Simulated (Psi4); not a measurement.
# AlSiH4O (SMILES [AlH][O][SiH3]) at UBHLYP/aug-cc-pVDZ

Aim: the vertical ionisation energy of AlSiH4O at UBHLYP/aug-cc-pVDZ, from 2 runs. 

The results are computed with Psi4 1.11.

2 further runs of the same task are left out: 2 set aside as unsound or not needed.

## (1) The molecule

The species is AlSiH4O (7 atoms), meant as a doublet with charge 0. SMILES: `[AlH][O][SiH3]`. Geometry: relaxed at PBE0-D4/def2-TZVP. This is one conformer, not always the lowest.

Bond lengths: Al1–O2 1.689 Å, O2–Si3 1.627 Å, Al1–H4 1.609 Å, Si3–H5 1.487 Å, Si3–H6 1.487 Å, Si3–H7 1.488 Å. Angles: Al1–O2–Si3 169.6°, O2–Al1–H4 116.0°, O2–Si3–H5 110.0°, O2–Si3–H6 110.2°, O2–Si3–H7 110.3°, H5–Si3–H6 108.8°, H5–Si3–H7 108.7°, H6–Si3–H7 108.8°.

## (2) The energy at UBHLYP/aug-cc-pVDZ

File alh4osi.json:

```json
{
 "schema_name": "qcschema_input",
 "schema_version": 1,
 "molecule": {
  "schema_name": "qcschema_molecule",
  "schema_version": 2,
  "symbols": ["Al", "O", "Si", "H", "H", "H", "H"],
  "geometry": [-3.10614283, -2.84158117, -0.38002392, -0.76155963, -0.69655305, -0.08938405, 1.64576248, 1.0722306, 0.63457003, -4.87568237, -2.5564215, -2.83496713, 2.27598614, 2.76580316, -1.51688316, 1.04860903, 2.64788425, 2.88410001, 3.88867842, -0.52005263, 1.21603876],
  "molecular_charge": 0,
  "molecular_multiplicity": 2,
  "fix_symmetry": "c1"
 },
 "driver": "energy",
 "model": {
  "method": "bhhlyp",
  "basis": "aug-cc-pVDZ"
 },
 "keywords": {
  "reference": "uks",
  "puream": true,
  "e_convergence": 1e-09,
  "d_convergence": 1e-08,
  "scf_type": "pk",
  "dft_radial_points": 99,
  "dft_spherical_points": 590,
  "maxiter": 200,
  "scf_properties": ["WIBERG_LOWDIN_INDICES", "MAYER_INDICES", "LOWDIN_CHARGES"]
 }
}
```

On the command line:

```console
$ psi4 --qcschema alh4osi.json -n 1 --memory 1600MB
```

stdout, shortened:

```text
[...]
  Running in c1 symmetry.
[...]
  Nuclear repulsion =  131.662824395596743
[...]
  Multiplicity = 2
[...]
  Nalpha       = 20
  Nbeta        = 19
[...]
    Number of basis functions: 113
[...]
   @UKS iter   1:  -609.32909273743519   -5.77029e-01   6.38314e-03 ADIIS/DIIS
[...]
   @UKS iter  12:  -609.55017559827161   -1.21645e-11   4.64794e-09 DIIS
[...]
   @S^2 Observed:                7.551034800E-01
[...]
    Orbital Energies [Eh]
    ---------------------
    Alpha Occupied:
       1A    -67.184168     2A    -57.018989     3A    -19.682590
       4A     -5.634502     5A     -4.458105     6A     -3.899605
       7A     -3.897331     8A     -3.897266     9A     -2.921655
      10A     -2.920910    11A     -2.917311    12A     -1.113036
      13A     -0.640401    14A     -0.518159    15A     -0.461881
      16A     -0.457146    17A     -0.422767    18A     -0.373470
      19A     -0.371391    20A     -0.243334
    Alpha Virtual:
      21A     -0.029613    22A      0.009892    23A      0.015640
      24A      0.020299    25A      0.024431    26A      0.038600
[...]
  @UKS Final Energy:  -609.55017559827161
   => Energetics <=
    Nuclear Repulsion Energy =            131.6628243955967434
    One-Electron Energy =               -1106.3492032630636004
    Two-Electron Energy =                 390.7206300074716978
    DFT Exchange-Correlation Energy =     -25.5844267382764983
    Empirical Dispersion Energy =           0.0000000000000000
    VV10 Nonlocal Energy =                  0.0000000000000000
    Total Energy =                       -609.5501755982716077
[...]
 Multipole Moments:
 ------------------------------------------------------------------------------------
     Multipole            Electronic (a.u.)      Nuclear  (a.u.)        Total (a.u.)
 ------------------------------------------------------------------------------------
 L = 1.  Multiply by 2.5417464519 to convert [e a0] to [Debye]
 Dipole X            :         -3.7856419            3.6579623           -0.1276796
 Dipole Y            :         -3.9200621            3.6796803           -0.2403819
 Dipole Z            :          0.1770965           -0.0482176            0.1288789
 Magnitude           :                                                    0.3011566
[...]
```

The result, in JSON:

```text
{
 "driver": "energy",
 "model": {
  "method": "bhhlyp",
  "basis": "aug-cc-pVDZ"
 },
 "success": true,
 "return_result": -609.5501755982716,
 "properties": {
  "calcinfo_nbasis": 113,
  "calcinfo_nmo": 113,
  "calcinfo_nalpha": 20,
  "calcinfo_nbeta": 19,
  "calcinfo_natom": 7,
  "nuclear_repulsion_energy": 131.66282439559674,
  "return_energy": -609.5501755982716,
  "scf_one_electron_energy": -1106.3492032630636,
  "scf_two_electron_energy": 390.7206300074717,
  "scf_xc_energy": -25.5844267382765,
  "scf_dipole_moment": [-0.12767963295725426, -0.240381858709529, 0.12887891346718983],
  "scf_total_energy": -609.5501755982716,
  "scf_iterations": 12
 }
}
```

Run time: 60 s. Hardware: 1 thread of Intel Xeon Platinum 8259CL at 2.50GHz (Skylake/Cascade Lake), shared host; peak memory 0.74 GiB.

## (3) The singlet cation, same level

File alh4osi.py:

```python
import psi4

psi4.set_memory('1600 MB')
psi4.set_num_threads(1)
psi4.set_output_file('alh4osi.out', False)

m = psi4.geometry("""
1 1
Al    -1.643700    -1.503700    -0.201100
O     -0.403000    -0.368600    -0.047300
Si     0.870900     0.567400     0.335800
H     -2.580100    -1.352800    -1.500200
H      1.204400     1.463600    -0.802700
H      0.554900     1.401200     1.526200
H      2.057800    -0.275200     0.643500
symmetry c1
""")

psi4.set_options({
    'basis': 'aug-cc-pVDZ',
    'reference': 'rks',
    'puream': True,
    'e_convergence': 1e-09,
    'd_convergence': 1e-08,
    'scf_type': 'pk',
    'dft_radial_points': 99,
    'dft_spherical_points': 590,
})

e, wfn = psi4.energy('bhhlyp', molecule=m, return_wfn=True)
psi4.oeprop(wfn, 'DIPOLE', 'LOWDIN_CHARGES', 'WIBERG_LOWDIN_INDICES')
print(f'bhhlyp energy: {e:.10f} Eh')
```

On the command line:

```console
$ python alh4osi.py
```

alh4osi.out, shortened:

```text
[...]
  Running in c1 symmetry.
[...]
  Nuclear repulsion =  131.662824239197874
[...]
  Multiplicity = 1
[...]
  Nalpha       = 19
  Nbeta        = 19
[...]
    Number of basis functions: 113
[...]
   @RKS iter   1:  -609.04529257239983   -2.93229e-01   6.12106e-03 DIIS/ADIIS
[...]
   @RKS iter  11:  -609.25614744618724   -2.34195e-11   5.89927e-09 DIIS
[...]
    Orbital Energies [Eh]
    ---------------------
    Doubly Occupied:
       1A    -67.335144     2A    -57.330718     3A    -19.903888
       4A     -5.786987     5A     -4.761880     6A     -4.052928
       7A     -4.048983     8A     -4.048946     9A     -3.226341
      10A     -3.225173    11A     -3.220785    12A     -1.323054
      13A     -0.831694    14A     -0.690866    15A     -0.658167
      16A     -0.653363    17A     -0.640192    18A     -0.526424
      19A     -0.526041
[...]
  @RKS Final Energy:  -609.25614744618724
   => Energetics <=
    Nuclear Repulsion Energy =            131.6628242391978745
    One-Electron Energy =               -1098.0238550720450803
    Two-Electron Energy =                 382.5438111599522131
    DFT Exchange-Correlation Energy =     -25.4389277732922423
    Empirical Dispersion Energy =           0.0000000000000000
    VV10 Nonlocal Energy =                  0.0000000000000000
    Total Energy =                       -609.2561474461871285
[...]
 Multipole Moments:
 ------------------------------------------------------------------------------------
     Multipole            Electronic (a.u.)      Nuclear  (a.u.)        Total (a.u.)
 ------------------------------------------------------------------------------------
 L = 1.  Multiply by 2.5417464519 to convert [e a0] to [Debye]
 Dipole X            :         -5.9012914            3.6579623           -2.2433291
 Dipole Y            :         -5.9975450            3.6796803           -2.3178648
 Dipole Z            :          0.0944644           -0.0482176            0.0462468
 Magnitude           :                                                    3.2260132
[...]
```

The script printed:

```text
bhhlyp energy: -609.2561474462 Eh
```

Run time: 44 s. Hardware: 1 thread of Intel Xeon Platinum 8259CL at 2.50GHz (Skylake/Cascade Lake), shared host; peak memory 0.74 GiB.

## (4) Results

At UBHLYP/aug-cc-pVDZ:

```
                                           quantity          value
                      doublet AlSiH4O: total energy  -609.55018 Eh
                     doublet AlSiH4O: dipole moment         0.77 D
doublet AlSiH4O: HOMO energy (highest over α and β)       -6.62 eV
 doublet AlSiH4O: LUMO energy (lowest over α and β)       -1.73 eV
                              doublet AlSiH4O: ⟨S²⟩          0.755
                       singlet cation: total energy  -609.25615 Eh
                        singlet cation: HOMO energy      -14.31 eV
                        singlet cation: LUMO energy       -9.28 eV
                      singlet cation: HOMO–LUMO gap        5.03 eV
 vertical ionisation energy (to the singlet cation)       8.001 eV
```

The vertical ionisation energy comes to 8.00 eV (772 kJ/mol). Only the singlet of the ionised species was computed; a triplet could lie lower.
